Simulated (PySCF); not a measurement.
C5H6O.
Geometry (GFN2-xTB, Å), atoms numbered from 1 in this order:
```
atom  x, y, z in Å
C1     1.8386    0.1314    0.1975
C2     0.3717   -0.0088    0.0539
C3    -0.5390   -0.9566    0.3370
C4    -1.7329   -0.1780   -0.1672
C5    -0.6714    0.8988   -0.4850
O6    -0.7090    1.9940   -0.9642
H7     2.0696    0.9942    0.8213
H8     2.2919    0.3025   -0.7783
H9     2.2714   -0.7610    0.6438
H10   -0.4753   -1.9380    0.7709
H11   -2.2439   -0.5901   -1.0365
H12   -2.4705    0.1109    0.5807
```

Vertical excitations from PySCF (density fitting, frozen core in the response, grid level 2 and gas phase unless stated; continuum runs use non-equilibrium linear response for the excitations) on a GFN2-xTB geometry. Reference run:

```json
{"settings": "PBE0/def2-SVPD, full TDDFT, 6 singlets", "S1, eV (f)": "3.90 (0.000)", "S2, eV (f)": "5.66 (0.107)", "S3, eV (f)": "6.73 (0.001)", "S4, eV (f)": "6.91 (0.012)", "S5, eV (f)": "7.11 (0.000)", "S6, eV (f)": "7.35 (0.001)", "T1, eV (Tamm–Dancoff)": "3.42", "mean α (au)": "59.9"}
```

Q: What do these settings give: BLYP/aug-pcSseg-1, IEF-PCM dimethylsulfoxide, start guess atom, TDA, 3 singlets?

A: 
```
                                                                       settings    S1, eV (f)    S2, eV (f)    S3, eV (f)  S4, eV (f)  S5, eV (f)  S6, eV (f)  T1, eV (Tamm–Dancoff)  mean α (au)
BLYP/aug-pcSseg-1, IEF-PCM dimethylsulfoxide, start guess atom, TDA, 3 singlets  3.72 (0.000)  5.16 (0.111)  5.41 (0.023)           –           –           –                   3.34         85.9
```

S1 moves by -0.18 eV; functional, basis, environment and response scheme change together, so the shift can't be laid on one. States are counted by energy in each run and needn't keep their character from row to row.

Q: Give the leading configurations of S1 (H = HOMO, L = LUMO) and the HOMO–LUMO gap of each run.

A: 
| settings | S1 configurations (weight) | S1 (eV) | orbital gap (eV) | S1 − gap (eV) |
| --- | --- | --- | --- | --- |
| PBE0/def2-SVPD, full TDDFT, 6 singlets | H→L 0.97 | 3.90 | 5.86 | -1.96 |
| BLYP/aug-pcSseg-1, IEF-PCM dimethylsulfoxide, start guess atom, TDA, 3 singlets | H→L 1.00 | 3.72 | 3.57 | +0.15 |

Geometry: GFN2-xTB; no vibrations or thermal averaging.

Of two timed runs behind this (inputs of 12 atoms), the shorter took 17 s of wall time and the longer 19 s, on one thread of Arm Neoverse V1. Among them: TDDFT PBE0/def2-SVPD, 19 s. The hosts were shared with other jobs.
